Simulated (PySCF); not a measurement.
**Excitation energies in several basis sets**

Compound: C₅H₇F.
InChI=1S/C5H7F/c6-5-2-3-1-4(3)5/h3-5H,1-2H2/t3-,4-,5+/m0/s1

TDDFT with PBE0 (PySCF), vertical singlets, core orbitals frozen in the response, spherical d and f functions. Geometry: PBE0-D3(BJ)/def2-SVP; no solvent, vibrations or thermal averaging.

Q: How do the low singlets change with the basis? Take 6-31G*, def2-SVP, 6-31+G*, def2-SVPD, aug-cc-pVDZ, def2-TZVP and def2-TZVPD.

A: 

```tsv
basis	functions	diffuse	S1 (eV)	S2 (eV)	S3 (eV)	S4 (eV)	S5 (eV)	LUMO (eV)	α (au)
6-31G*	98	no	8.64	9.32	9.39	9.72	9.74	2.56	47.1
def2-SVP	119	no	8.13	8.80	9.10	9.27	9.36	1.73	48.3
6-31+G*	122	yes	6.95	7.38	7.57	7.60	7.74	0.33	52.6
def2-SVPD	179	yes	7.42	7.88	8.07	8.18	8.26	0.79	54.7
aug-cc-pVDZ	201	yes	6.71	7.19	7.30	7.34	7.39	-0.04	56.2
def2-TZVP	228	no	7.75	8.31	8.40	8.71	8.72	1.31	53.9
def2-TZVPD	288	yes	7.03	7.51	7.66	7.68	7.79	0.39	56.1
```

States are compared by their number. Against the largest diffuse basis here (def2-TZVPD, itself not a converged limit), sets without diffuse functions differ by up to 1.62 eV in S1 and 1.95 eV in S5; the smaller diffuse sets differ by up to 0.40 and 0.47 eV. State by state, the largest deviation of a set without diffuse functions is S1 1.62, S2 1.81, S3 1.73, S4 2.04, S5 1.95 eV. The same number needn't mean the same state in each row. Against def2-TZVPD the polarisability deviates by -16% in 6-31G*, -14% in def2-SVP, -6% in 6-31+G*, -2% in def2-SVPD, 0% in aug-cc-pVDZ, -4% in def2-TZVP. A single + in a Pople set puts diffuse functions on heavy atoms only.

Without π bonds the low states are Rydberg-like; a valence basis with one diffuse set may place them up to an eV too high.

Wall time of the runs with 13 atoms in the input: TDDFT PBE0/def2-SVP, 14 s; TDDFT PBE0/6-31+G*, 15 s; TDDFT PBE0/6-31G*, 18 s; TDDFT PBE0/aug-cc-pVDZ, 31 s; TDDFT PBE0/def2-TZVP, 39 s; TDDFT PBE0/def2-TZVPD, 55 s; TDDFT PBE0/def2-SVPD, 3.9 min. They ran on one thread of Arm Neoverse N1 or Arm Neoverse V2. This isn't a like-for-like benchmark. The hosts were shared with other jobs.
